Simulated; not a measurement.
## Two structures, one formula

Two relaxed structures of C3H3Cl, closed shell (PBE0-D4/def2-TZVP; forces vanish, vibrations not checked).

A:

```json
{"atom": "Cl1", "x (Å)": "-1.3471", "y (Å)": "-1.6500", "z (Å)": "-0.9939"}
{"atom": "C2", "x (Å)": "-0.7569", "y (Å)": "-0.6471", "z (Å)": "0.3788"}
{"atom": "C3", "x (Å)": "0.6641", "y (Å)": "-0.3072", "z (Å)": "0.4734"}
{"atom": "C4", "x (Å)": "-0.1318", "y (Å)": "0.6505", "z (Å)": "0.1158"}
{"atom": "H5", "x (Å)": "1.6570", "y (Å)": "-0.6787", "z (Å)": "0.6617"}
{"atom": "H6", "x (Å)": "-0.2897", "y (Å)": "1.6637", "z (Å)": "-0.2127"}
{"atom": "H7", "x (Å)": "-1.3895", "y (Å)": "-0.8528", "z (Å)": "1.2361"}
```

B:

```
7
angstrom
Cl -1.6461 -1.7790 -0.2866
C -0.4336 -0.6478 -0.0320
C 0.7394 -0.3673 0.4118
C -0.0532 0.7709 -0.2103
H 1.6653 -0.6440 0.8831
H -0.4931 1.5321 0.4352
H 0.2212 1.1350 -1.2012
```

Basis: def2-TZVPP; cores frozen in the correlated methods. B3LYP uses VWN-RPA correlation.

(1) Which structure is lower at CCSD(T), and by how much? (Judge from chemistry; the value comes from the calculation.)

No T1 diagnostic of these runs exceeds 0.011.

Answers

(1) By the calculation: A, by 0.202 eV (electronic energy, against the other). By their contacts, A is C₃H₃Cl (ClC1C=C1) and B is C₃H₃Cl (ClC1=CC1).

All methods give the same order:

```tsv
method	E(B) − E(A) (eV)
PBE-D4	0.172
r2SCAN-D4	0.220
PBE0-D4	0.204
B3LYP-D4	0.218
wB97M-V	0.250
HF	0.311
MP2	0.197
CCSD	0.216
CCSD(T)	0.202
```

For scale, one of the runs: CCSD(T)/def2-TZVPP, 177 basis functions, launched by `dft run in.yaml --threads 2 --pin off --events-out ev --progress --plain --max-ram 4352MiB`. The run took 38 s on 2 CPU threads of an Arm Neoverse V1 (shared host), with 1.6 GiB of host memory at its peak.
